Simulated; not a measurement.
Relaxation of C2H5NO (9 atoms, charge 0, multiplicity 1), to a largest force component of 0.02 eV/Å in at most 50 steps.

Theory: RKS LDA/STO-3G.

```xyz
9
Properties=species:S:1:pos:R:3:forces:R:3
C -0.254 0.539 -0.890 -1.20 3.26 0.45
N -0.283 -0.498 0.051 -0.96 -0.71 -2.27
C 0.563 -0.498 1.092 -0.45 -11.40 8.15
O 1.532 0.349 1.321 0.98 1.77 -0.83
H -0.734 0.208 -1.852 0.89 0.01 0.65
H -0.924 1.405 -0.501 1.22 -1.06 -0.52
H 0.578 0.440 0.537 3.60 12.84 -5.49
H -0.988 -1.160 0.034 -3.60 -4.71 0.09
H 0.442 -1.352 1.807 -0.49 0.00 -0.22
```

Where does it end, and by what steps?

It converged. Limits of this set-up: minimal basis. After 12 steps the energy has fallen by 8.572 eV; H7 moved furthest, 1.07 Å. The start is strongly strained (largest force component 13 eV/Å), so its close contacts needn't be bonds. Parted: C3–H7 (1.09 → 2.35 Å). Joined: C1–H7 (1.65 → 1.11 Å).

| step | energy less start (eV) | largest force component (eV/Å) | accepted |
| --- | --- | --- | --- |
| 0 | 0.0000 | 12.838 | yes |
| 1 | -3.5065 | 7.246 | yes |
| 2 | -5.6867 | 4.673 | yes |
| 3 | -7.1919 | 3.417 | yes |
| 4 | -8.0795 | 2.682 | yes |
| 5 | -8.3068 | 1.666 | yes |
| 6 | -8.4805 | 1.129 | yes |
| 7 | -8.4864 | 1.229 | yes |
| 8 | -8.5573 | 0.429 | yes |
| 9 | -8.5681 | 0.154 | yes |
| 10 | -8.5708 | 0.056 | yes |
| 11 | -8.5717 | 0.049 | yes |
| 12 | -8.5718 | 0.011 | yes |

```xyz
9
Properties=species:S:1:pos:R:3
C -0.308 0.607 -0.657
N -0.406 -0.540 0.246
C 0.604 -0.674 1.230
O 1.547 0.148 1.338
H -0.184 0.306 -1.716
H -1.175 1.292 -0.572
H 0.615 1.112 -0.293
H -1.185 -1.229 0.161
H 0.423 -1.589 1.860
```

Whether the end is a true minimum wasn't checked by a vibrational analysis.

The run took 14 s on 1 thread of Arm Neoverse V2 (shared host), peak memory 0.11 GiB.
